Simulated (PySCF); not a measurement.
Molecule: benzyl fluoride (C1=C(CF)C=CC=C1, C7H7F).

Atom-mapped SMILES (the numbers label the heavy atoms): `[F:1][CH2:2][c:3]1[cH:4][cH:5][cH:6][cH:7][cH:8]1`; H(Xn) means a hydrogen on atom n.

Geometry PBE0-D3(BJ)/def2-SVP throughout; GIAO in PySCF 2.14.0 with density-fitted response routines, gas phase, one conformer, non-relativistic; equivalent atoms averaged; basis pcSseg-1.

For orientation, B97-2 gives these shifts δ (against CFCl3, TMS at the same level): F1 -254.7, C3 140.8, C5/C7 131.0, C6 129.3, C4/C8 124.7, C2 83.5, H(C5)/H(C7) 7.44, H(C4)/H(C8) 7.34, H(C2) 5.60 ppm.

A run gave: F1 -250.0, C3 148.4, C5/C7 137.8, C6 135.9, C4/C8 131.1, C2 85.1, H(C5)/H(C7) 7.49, H(C4)/H(C8) 7.38, H(C2) 5.62 ppm (shifts δ (against CFCl3, TMS at the same level)).

Task: Which functional was used in that run?
A. HF
B. PBE0
C. CAM-B3LYP
D. LC-wPBE
E. B3LYP

Result: C. F1 tells them apart best: CAM-B3LYP gives -250.0, LC-wPBE gives -238.8, PBE0 gives -258.4, HF gives -214.3, B3LYP gives -259.0 ppm.

Cost: 6 timed runs behind this (inputs of 15 atoms) took 15 to 25 s of wall time each (median 18 s), on one thread (processor not recorded). Among them: B97-2/pcSseg-1 NMR shielding, 15 s; HF/pcSseg-1 NMR shielding, 15 s; PBE0/pcSseg-1 NMR shielding, 20 s; LC-wPBE/pcSseg-1 NMR shielding, 25 s. This isn't a like-for-like benchmark.
